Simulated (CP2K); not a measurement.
# BH2SCl (SMILES SBCl): GFN1-xTB

What is the energy difference between two shapes of BH2SCl at GFN1-xTB? 

Program for the calculation: CP2K 2026.2.

2 further runs of the same task are left out: 1 that didn't finish, 1 set aside as unsound or not needed.

## 1. The structure to begin with

The species is BH2SCl (5 atoms), meant as a singlet with charge 0. As SMILES, `SBCl`. The coordinates come from a PBE0-D4/def2-TZVP relaxation. This is one conformer, not always the lowest.

Bond lengths: S1–B2 1.779 Å, B2–Cl3 1.745 Å, S1–H4 1.343 Å, B2–H5 1.189 Å. Angles: S1–B2–Cl3 118.6°, S1–B2–H5 122.1°, Cl3–B2–H5 119.3°, B2–S1–H4 96.0°.

## 2. Energy and forces at GFN1-xTB

File molecule.xyz:

```xyz
5

S     -1.294500    -0.008800    -0.323500
B      0.402900    -0.217800     0.164700
Cl     0.888700    -1.738900     0.868900
H     -1.157600     1.248200    -0.777100
H      1.210400     0.643400     0.025700
```

File job.inp:

```
&global
 project job
 run_type ENERGY_FORCE
 print_level MEDIUM
&end

&force_eval
 method QUICKSTEP
 &dft
  charge 0
  multiplicity 1
  ! Quickstep
  &qs
   method XTB
   eps_default 1.0E-10
   &xtb
    gfn_type 1
    check_atomic_charges F
   &end
  &end
  ! no periodic images
  &poisson
   periodic NONE
   poisson_solver ANALYTIC
  &end
  ! SCF settings
  &scf
   scf_guess ATOMIC
   eps_scf 1.0E-06
   max_scf 30
   &ot ON
    minimizer DIIS
    preconditioner FULL_SINGLE_INVERSE
   &end
   &outer_scf
    eps_scf 1.0E-06
    max_scf 10
   &end
  &end
  &print
   &moments
    periodic F
    reference COM
    max_moment 1
   &end
   &mo_cubes
    nlumo 3
    nhomo -1
    write_cube F
   &end
   &hirshfeld OFF
   &end
  &end
 &end
 &subsys
  ! vacuum box
  &cell
   abc [angstrom] 10.5 11 9.6
   periodic NONE
  &end
  &topology
   coord_file_name molecule.xyz
   coord_file_format XYZ
   &center_coordinates
   &end
  &end
 &end
 &print
  &forces ON
  &end
 &end
&end
```

Launch:

```console
$ OMP_NUM_THREADS=1 cp2k.psmp job.inp > job.out
```

Log:

```text
CP2K| version string:                                       CP2K version 2026.2
[...]
 GLOBAL| Method name                                                        CP2K
[...]
 GLOBAL| Run type                                                   ENERGY_FORCE
[...]
                             - Atoms:                                          5
[...]
                             - Spherical basis functions:                     26
[...]
 Number of electrons:                                                         18
[...]
     1 OT DIIS     0.80E-01    0.0     0.06320693       -10.4488269913 -1.04E+01
[...]
    11 OT DIIS     0.80E-01    0.0     0.00000080       -10.4775447262 -7.03E-11
  *** SCF run converged in    11 steps ***
[...]
 TB_DIPOLE| Moment [Debye]         -0.34934841       1.77330368      -0.76938158
 TB_DIPOLE| Derivative [a.u.]       0.00000000       0.00000000       0.00000000
[...]
 ENERGY| Total FORCE_EVAL ( QS ) energy [hartree]            -10.477544726215852
 FORCES| Atomic forces [hartree/bohr]
 FORCES|   Atom     x               y               z               |f|
 FORCES|      1  6.04932150E-03  9.70680303E-03 -2.31149171E-03   1.16687321E-02
 FORCES|      2 -3.98430133E-03  3.10147390E-03 -2.16418087E-03   5.49340297E-03
 FORCES|      3  8.15045464E-04 -2.28891278E-03  1.08765617E-03   2.66203245E-03
 FORCES|      4 -2.82491707E-03 -9.25601786E-03  2.91335893E-03   1.01065169E-02
 FORCES|      5 -5.51485638E-05 -1.26334628E-03  4.74657472E-04   1.35069793E-03
 FORCES| Sum    -1.62291513E-17 -2.22044605E-16  2.73218947E-17
 FORCES| Total atomic force                                       2.24307106E-16
[...]
```

It took 2.5 s on 1 thread of Intel Xeon Platinum 8259CL at 2.50GHz (Skylake/Cascade Lake), shared host; peak memory 0.19 GiB.

## 3. The distorted shape, same level

File molecule.xyz:

```xyz
5

S     -1.303576     0.010686    -0.331606
B      0.437867    -0.218297     0.168581
Cl     0.873387    -1.748845     0.878715
H     -1.156356     1.244106    -0.784517
H      1.191434     0.639675     0.005186
```

File job.inp:

```
&GLOBAL
  PROJECT job
  RUN_TYPE ENERGY_FORCE
  PRINT_LEVEL MEDIUM
&END

&FORCE_EVAL
  METHOD QS
  &DFT
    &QS
      METHOD XTB
      EPS_DEFAULT 1.0E-10
      &XTB
        GFN_TYPE 1
        CHECK_ATOMIC_CHARGES F
      &END
    &END
    &POISSON
      PERIODIC NONE
      POISSON_SOLVER ANALYTIC
    &END
    &SCF
      SCF_GUESS ATOMIC
      EPS_SCF 1.0E-06
      MAX_SCF 30
      &OT
        MINIMIZER DIIS
        PRECONDITIONER FULL_SINGLE_INVERSE
      &END
      &OUTER_SCF
        EPS_SCF 1.0E-06
        MAX_SCF 10
      &END
    &END
    &PRINT
      &MOMENTS
        PERIODIC F
        REFERENCE COM
        MAX_MOMENT 1
      &END
      &MO_CUBES
        NLUMO 3
        NHOMO -1
        WRITE_CUBE F
      &END
      &HIRSHFELD OFF
      &END
    &END
  &END
  &SUBSYS
    &CELL
      ABC 10.5 11 9.7
      PERIODIC NONE
    &END
    &TOPOLOGY
      COORD_FILE_NAME molecule.xyz
      COORD_FILE_FORMAT XYZ
      &CENTER_COORDINATES
      &END
    &END
  &END
  &PRINT
    &FORCES ON
    &END
  &END
&END
```

Launch:

```console
$ OMP_NUM_THREADS=1 cp2k.psmp -i job.inp > job.out 2>&1
```

Log:

```text
CP2K| version string:                                       CP2K version 2026.2
[...]
 GLOBAL| Method name                                                        CP2K
[...]
 GLOBAL| Run type                                                   ENERGY_FORCE
[...]
                             - Atoms:                                          5
[...]
                             - Spherical basis functions:                     26
[...]
 Number of electrons:                                                         18
[...]
     1 OT DIIS     0.80E-01    0.0     0.07033950       -10.4436409442 -1.04E+01
[...]
    13 OT DIIS     0.80E-01    0.0     0.00000043       -10.4758317657 -2.33E-11
  *** SCF run converged in    13 steps ***
[...]
 TB_DIPOLE| Moment [Debye]         -0.08690581       1.70852153      -0.69746318
 TB_DIPOLE| Derivative [a.u.]       0.00000000       0.00000000       0.00000000
[...]
 ENERGY| Total FORCE_EVAL ( QS ) energy [hartree]            -10.475831765748255
 FORCES| Atomic forces [hartree/bohr]
 FORCES|   Atom     x               y               z               |f|
 FORCES|      1  2.10129975E-02 -2.96200080E-03  6.13516941E-03   2.20898125E-02
 FORCES|      2 -3.44868414E-02 -5.48523718E-03 -5.91607466E-03   3.54179333E-02
 FORCES|      3  2.13649611E-03  1.39420184E-04  4.30581909E-04   2.18390806E-03
 FORCES|      4 -1.22566298E-03  4.05288052E-04 -4.72072731E-04   1.37454022E-03
 FORCES|      5  1.25630108E-02  7.90252975E-03 -1.77603931E-04   1.48428690E-02
 FORCES| Sum    -3.29597460E-17 -5.55111512E-17  1.90819582E-17
 FORCES| Total atomic force                                       6.73197883E-17
[...]
```

Run time: 2.2 s. Hardware: 1 thread of Intel Xeon Platinum 8259CL at 2.50GHz (Skylake/Cascade Lake), shared host; peak memory 0.19 GiB.

## 4. Results

At GFN1-xTB:

| quantity | value |
| --- | --- |
| first shape: total energy | -10.47754 Eh |
| first shape: dipole moment (from atomic charges alone) | 1.96 D |
| first shape: HOMO energy | -11.97 eV |
| first shape: dispersion energy | -3.80 kJ/mol |
| first shape: largest force on an atom | 0.600 eV/Å |
| distorted shape: total energy | -10.47583 Eh |
| distorted shape: dipole moment (from atomic charges alone) | 1.85 D |
| distorted shape: HOMO energy | -11.81 eV |
| distorted shape: dispersion energy | -3.80 kJ/mol |
| distorted shape: largest force on an atom | 1.821 eV/Å |
| energy change with the atoms displaced | 0.047 eV |

In words: With the atoms displaced the energy rises by 0.05 eV (1.1 kcal/mol). The first shape isn't relaxed at this level, so the change isn't measured from a minimum. The largest force (first shape) is 0.60 eV/Å: the shape isn't a stationary point for this species at this level. The dipole (first shape) comes from point charges on the atoms alone, without atomic dipoles, so it is partial. The dipole (distorted shape) comes from point charges on the atoms alone, without atomic dipoles, so it is partial.
